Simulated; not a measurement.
One elementary step

Start structure (CH6ClSi, doublet), relaxed at PBE0-D4/def2-TZVP:

```
9
angstrom
H 1.0274 0.6014 -0.1778
Si 1.0039 0.1467 -1.5861
Cl -0.6616 -1.0274 -1.8629
C -1.1202 -0.0881 2.0052
H 0.9158 1.3023 -2.5080
H 2.2021 -0.6675 -1.8935
H -0.4636 -0.6171 2.6805
H -1.4596 0.9067 2.2549
H -1.4444 -0.5568 1.0875
```

The step: SiH₃Cl ([SiH3][Cl]) + CH₃ → SiH₂Cl ([SiH2][Cl]) + CH₄; bonds formed: H1–C4; bonds broken: H1–Si2. Program: an electronic-structure code. Basis: def2-TZVPP and def2-QZVPP. Cores are frozen in the correlated methods; orbitals are unrestricted. Extrapolation: Hartree–Fock as exp(−7.88 √X), correlation as X^−2.97. Energies below are by CCSD(T) at an estimated basis limit (MP2 extrapolated from triple and quadruple zeta, plus CCSD(T) − MP2 in triple zeta).

Question: What are the electronic barrier and the energy of the step, from the start structure to the end structure? (To be estimated.)

Answer: By the calculation: Barrier 37.4 kJ/mol; step energy -63.8 kJ/mol (downhill); reverse barrier, their difference, 101.3 kJ/mol. Barrier and step energy count from the start structure, the reverse barrier from the end structure.

The saddle point: One imaginary mode of 787i cm⁻¹.
| pair | start (Å) | saddle (Å) | end (Å) |
| --- | --- | --- | --- |
| H1–C4 | 3.14 | 1.63 | 1.09 |
| H1–Si2 | 1.48 | 1.59 | 3.65 |

Zero-point energy (harmonic, PBE0-D4): ZPE is 148.5 kJ/mol at the start and 147.2 kJ/mol at the saddle, so the barrier goes from 37.4 to 36.1 kJ/mol.

T1 diagnostic: at most 0.014. ⟨S²⟩ of the unrestricted Hartree–Fock references: 0.75 to 0.78 (a pure state has 0.75). The start structure is not quite a true minimum (one mode of 34i cm⁻¹). The end structure is not quite a true minimum (one mode of 38i cm⁻¹).

Radical steps of this kind take place in plasma deposition and etching.

Labels in which every atom is bracketed show which atoms are joined, not bond orders.

For scale, one of the runs: CCSD(T)/def2-TZVPP, 199 basis functions, launched by `dft run in.yaml --threads 4 --pin off --events-out ev --progress --plain --max-ram 9574MiB`. Hardware: 4 CPU threads of an Arm Neoverse N1, shared host. Wall time 2.9 min; peak host memory 5.7 GiB.
